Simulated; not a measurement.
## Relative stability

The two ends of one reaction step of C2H7NO, closed shell (PBE0-D4/def2-TZVP).

A:

H1  (0.249, 2.478, -0.255)
C2  (0.294, 1.605, -0.913)
C3  (0.169, 0.356, -0.111)
H4  (0.924, 0.199, 0.665)
N5  (-0.713, -0.543, -0.220)
H6  (-0.453, -1.779, 1.210)
O7  (-0.078, -2.230, 1.989)
H8  (1.269, 1.637, -1.408)
H9  (-0.492, 1.685, -1.665)
H10  (-1.386, -0.328, -0.956)
H11  (0.219, -3.081, 1.663)
(Å)

B:

| atom | x (Å) | y (Å) | z (Å) |
| --- | --- | --- | --- |
| H1 | -0.0228 | -0.0965 | 1.4570 |
| C2 | 0.3144 | 1.2710 | -0.4092 |
| C3 | 0.5738 | 0.0855 | -0.9749 |
| H4 | 1.5523 | -0.0903 | -1.4140 |
| N5 | -0.2982 | -0.9645 | -1.1163 |
| H6 | 0.1251 | -1.8692 | -1.2335 |
| O7 | -0.6518 | -0.6893 | 1.8918 |
| H8 | 1.0666 | 2.0467 | -0.4119 |
| H9 | -0.6648 | 1.5145 | -0.0111 |
| H10 | -1.0674 | -0.9835 | -0.4621 |
| H11 | -0.9274 | -0.2243 | 2.6842 |

Basis: def2-TZVPP; cores frozen in the correlated methods. B3LYP uses VWN-RPA correlation.

Problem. Which structure is lower at CCSD(T), and by how much? (An estimate is asked for; the value comes from the calculation.)

Solution. The calculation gives: A, by 0.231 eV (electronic energy, against the other). By their contacts, A is a complex of C₂H₅N (CC=N) + H₂O and B is a complex of C₂H₅N (C=CN) + H₂O.

All methods give the same order:

| method | E(B) − E(A) (eV) |
| --- | --- |
| SPW92 | 0.017 |
| PBE-D4 | 0.125 |
| BLYP-D4 | 0.155 |
| r2SCAN-D4 | 0.108 |
| B97M-V | 0.159 |
| PBE0-D4 | 0.131 |
| B3LYP-D4 | 0.152 |
| r2SCAN0-D4 | 0.114 |
| BHLYP-D4 | 0.164 |
| CAM-B3LYP-D4 | 0.159 |
| wB97X-V | 0.197 |
| wB97M-V | 0.157 |
| B2PLYP | 0.190 |
| PBE-QIDH | 0.167 |
| RPA on PBE | 0.271 |
| HF | 0.259 |
| MP2 | 0.190 |
| CCSD | 0.238 |
| CCSD(T) | 0.231 |

No T1 diagnostic of these runs exceeds 0.012.

For scale, one of the runs: CCSD(T)/def2-TZVPP, 222 basis functions (an equivalent command: `dft run in.yaml --threads 4`). The run took 82 s on 4 CPU threads (shared host), with 3.7 GiB of host memory at its peak.
